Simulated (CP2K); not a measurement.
# [C5H5]− (SMILES C#C[CH-]C=C): GFN2-xTB

What is the vertical ionisation energy of [C5H5]− at GFN2-xTB? 

The calculation is run with CP2K 2026.2.

2 further runs of the same task are left out: 1 that didn't finish, 1 set aside as unsound or not needed.

### 1 The molecule

The species is [C5H5]− (10 atoms), meant as a singlet with charge -1. SMILES: `C#C[CH-]C=C`. The coordinates come from a GFN2-xTB relaxation. This is one conformer, not always the lowest.

Bond lengths: C1–C2 1.224 Å, C2–C3 1.375 Å, C3–C4 1.397 Å, C4–C5 1.361 Å, C1–H6 1.061 Å, C3–H7 1.090 Å, C4–H8 1.093 Å, C5–H9 1.082 Å, C5–H10 1.082 Å. Some angles: C1–C2–C3 168.4°, C2–C3–C4 123.5°, C3–C4–C5 127.7°, C2–C1–H6 151.1°, C2–C3–H7 117.7°, C4–C3–H7 118.8°, C3–C4–H8 115.6°, C5–C4–H8 116.8°, C4–C5–H9 121.9°, C4–C5–H10 122.0°.

### 2 Energy and forces at GFN2-xTB

The input, molecule.xyz:

```xyz
10

C     -0.910720     1.393030     2.259890
C     -0.794300     0.786190     1.202870
C     -0.531070     0.334250    -0.069090
C      0.572880    -0.458890    -0.393000
C      0.886770    -0.991920    -1.604920
H     -1.270230     1.463700     3.255950
H     -1.252210     0.574220    -0.850780
H      1.259530    -0.670570     0.430270
H      0.265890    -0.835310    -2.477260
H      1.773460    -1.594700    -1.753930
```

The input, molecule.inp:

```
&GLOBAL
 PROJECT molecule
 RUN_TYPE ENERGY_FORCE
 PRINT_LEVEL MEDIUM
&END

&FORCE_EVAL
 METHOD QS
 &DFT
  CHARGE -1
  MULTIPLICITY 1
  &QS
   METHOD XTB
   EPS_DEFAULT 1.0E-10
   &XTB
    GFN_TYPE TBLITE
    &TBLITE
     METHOD GFN2
    &END
    CHECK_ATOMIC_CHARGES F
   &END
  &END
  &POISSON
   PERIODIC NONE
   POISSON_SOLVER ANALYTIC
  &END
  &SCF
   SCF_GUESS ATOMIC
   EPS_SCF 1.0E-07
   MAX_SCF 150
   ADDED_MOS 4
   &DIAGONALIZATION
    ALGORITHM STANDARD
   &END
   &MIXING
    METHOD DIRECT_P_MIXING
    ALPHA 0.4
   &END
   &SMEAR ON
    METHOD FERMI_DIRAC
    ELECTRONIC_TEMPERATURE [K] 300
   &END
  &END
  &PRINT
   &MOMENTS
    PERIODIC F
    REFERENCE COM
    MAX_MOMENT 1
   &END
   &MO ON
    ENERGIES T
    OCCUPATION_NUMBERS T
    NDIGITS 6
    &EACH
     QS_SCF 0
    &END
    ADD_LAST NUMERIC
   &END
   &HIRSHFELD OFF
   &END
  &END
 &END
 &SUBSYS
  &CELL
   ABC [angstrom] 19 19.1 21.7
   PERIODIC NONE
  &END
  &TOPOLOGY
   COORD_FILE_NAME molecule.xyz
   COORD_FILE_FORMAT XYZ
   &CENTER_COORDINATES
   &END
  &END
 &END
 &PRINT
  &FORCES ON
  &END
 &END
&END
```

Run with:

```sh
$ OMP_NUM_THREADS=1 cp2k.psmp molecule.inp > molecule.out
```

Log:

```text
CP2K| version string:                                       CP2K version 2026.2
[...]
 GLOBAL| Method name                                                        CP2K
[...]
 GLOBAL| Run type                                                   ENERGY_FORCE
[...]
                             - Atoms:                                         10
[...]
                             - Spherical basis functions:                     25
[...]
 Number of electrons:                                                         26
[...]
  *** SCF run converged in    15 steps ***
[...]
  Fermi energy:                                                -0.00354670892951
[...]
 TB_DIPOLE| Moment [Debye]         -0.22802436       0.23338873       0.44150718
 TB_DIPOLE| Derivative [a.u.]       0.00000000       0.00000000       0.00000000
[...]
 ENERGY| Total FORCE_EVAL ( QS ) energy [hartree]            -13.300462583318767
 FORCES| Atomic forces [hartree/bohr]
 FORCES|   Atom     x               y               z               |f|
 FORCES|      1 -1.41304182E-04  2.78619150E-04  6.06712006E-04   6.82418465E-04
 FORCES|      2  2.20049459E-05 -3.67626043E-04 -3.91000957E-04   5.37135806E-04
 FORCES|      3  5.57781693E-05 -2.36172777E-05 -4.26669804E-06   6.07221927E-05
 FORCES|      4  8.77478893E-05 -9.48429126E-05 -1.58686824E-04   2.04637187E-04
 FORCES|      5 -1.19524496E-05  4.91533230E-05  1.77229765E-04   1.84307623E-04
 FORCES|      6  9.43143467E-05  5.95151921E-05 -1.76123777E-04   2.08463040E-04
 FORCES|      7 -6.07448643E-05  3.79037318E-05 -2.72899015E-05   7.66248663E-05
 FORCES|      8 -6.84285592E-05  4.63133205E-05  5.09119012E-05   9.70536608E-05
 FORCES|      9 -6.03077818E-06  5.44182972E-05  1.92976970E-05   5.80527559E-05
 FORCES|     10  2.86154818E-05 -3.98367811E-05 -9.67832116E-05   1.08502557E-04
 FORCES| Sum     2.79385347E-17 -7.20045768E-17  1.12770578E-16
 FORCES| Total atomic force                                       1.36683665E-16
[...]
```

Run time: 0.49 s. Hardware: 1 thread of Arm Neoverse N1, shared host; peak memory 0.14 GiB.

### 3 Doublet neutral C5H5, same level

molecule.xyz is that of step 2.

The input, qs.inp:

```
&global
    project_name qs
    run_type ENERGY_FORCE
    print_level MEDIUM
&end global

&force_eval
    method QS
    &dft
        charge 0
        multiplicity 2
        spin_polarized T
        # Quickstep
        &qs
            method XTB
            eps_default 1.0E-10
            &xtb
                gfn_type TBLITE
                &tblite
                    method GFN2
                &end tblite
                check_atomic_charges F
            &end xtb
        &end qs
        &poisson
            periodic NONE
            poisson_solver ANALYTIC
        &end poisson
        # self-consistent field
        &scf
            scf_guess ATOMIC
            eps_scf 1.0E-07
            max_scf 150
            added_mos 8
            &diagonalization
                algorithm STANDARD
            &end diagonalization
            &mixing
                method DIRECT_P_MIXING
                alpha 0.4
            &end mixing
            &smear ON
                method FERMI_DIRAC
                electronic_temperature [K] 300
            &end smear
        &end scf
        # extra output
        &print
            &moments
                periodic F
                reference COM
                max_moment 1
            &end moments
            &mo ON
                energies T
                occupation_numbers T
                ndigits 6
                &each
                    qs_scf 0
                &end each
                add_last NUMERIC
            &end mo
            &hirshfeld OFF
            &end hirshfeld
        &end print
    &end dft
    # structure
    &subsys
        &cell
            abc [angstrom] 19 19.1 21.7
            periodic NONE
        &end cell
        &topology
            coord_file_name molecule.xyz
            coord_file_format XYZ
            &center_coordinates
            &end center_coordinates
        &end topology
    &end subsys
    &print
        &forces ON
        &end forces
    &end print
&end force_eval
```

Run with:

```sh
$ OMP_NUM_THREADS=1 cp2k.psmp -i qs.inp > qs.out 2>&1
```

Log:

```text
CP2K| version string:                                       CP2K version 2026.2
[...]
 GLOBAL| Method name                                                        CP2K
[...]
 GLOBAL| Run type                                                   ENERGY_FORCE
[...]
                             - Atoms:                                         10
[...]
                             - Spherical basis functions:                     25
[...]
 Number of electrons:                                                         13
[...]
  *** SCF run converged in    16 steps ***
[...]
  Fermi energy:                                                -0.33034465390623
[...]
 TB_DIPOLE| Moment [Debye]         -0.01375420      -0.22447948      -0.22082199
 TB_DIPOLE| Derivative [a.u.]       0.00000000       0.00000000       0.00000000
[...]
 ENERGY| Total FORCE_EVAL ( QS ) energy [hartree]            -13.099371016725243
 FORCES| Atomic forces [hartree/bohr]
 FORCES|   Atom     x               y               z               |f|
 FORCES|      1 -7.92532852E-03 -1.94152579E-02 -3.88098710E-03   2.13266297E-02
 FORCES|      2  2.71220922E-03  1.30652175E-02  1.07978102E-02   1.71653340E-02
 FORCES|      3 -4.35130010E-03 -2.70976542E-05 -1.10278467E-02   1.18552921E-02
 FORCES|      4  1.18045867E-02 -6.88927332E-03  4.32338154E-03   1.43353403E-02
 FORCES|      5 -3.80814478E-03  2.59764271E-03 -4.74055535E-04   4.63405254E-03
 FORCES|      6  5.54243066E-03  6.86759159E-03 -5.35825617E-03   1.03244012E-02
 FORCES|      7  2.11519376E-03 -7.06994544E-04  3.17829149E-03   3.88270817E-03
 FORCES|      8 -2.92588901E-03  1.13319305E-03 -2.54549573E-03   4.04035908E-03
 FORCES|      9  7.68942782E-04  2.21307298E-04  2.80585017E-03   2.91771231E-03
 FORCES|     10 -3.93270073E-03  3.15367128E-03  2.18130789E-03   5.49271169E-03
 FORCES| Sum    -2.25514052E-17  2.42861287E-17  1.62196645E-16
 FORCES| Total atomic force                                       1.65547980E-16
[...]
```

Wall time 0.51 s (1 thread of Arm Neoverse N1, shared host); peak memory 0.14 GiB.

### 4 Summary of results

Level: GFN2-xTB.

```
                                                       quantity         value
                                  singlet [C5H5]−: total energy  -13.30046 Eh
                                   singlet [C5H5]−: HOMO energy      -2.27 eV
                                   singlet [C5H5]−: LUMO energy       0.80 eV
                                 singlet [C5H5]−: HOMO–LUMO gap       3.07 eV
                      singlet [C5H5]−: largest force on an atom    0.035 eV/Å
                             doublet neutral C5H5: total energy  -13.09937 Eh
doublet neutral C5H5: dipole moment (from atomic charges alone)        0.32 D
       doublet neutral C5H5: HOMO energy (highest over α and β)      -9.28 eV
        doublet neutral C5H5: LUMO energy (lowest over α and β)      -8.70 eV
                 doublet neutral C5H5: largest force on an atom    1.097 eV/Å
            vertical detachment energy (to the doublet neutral)      5.472 eV
```

**Reading.** The vertical ionisation energy comes to 5.47 eV (528 kJ/mol). xTB total energies overstate such differences by several eV unless an empirical shift is taken off; none is applied here. The dipole (doublet neutral C5H5) comes from point charges on the atoms alone, without atomic dipoles, so it is partial.
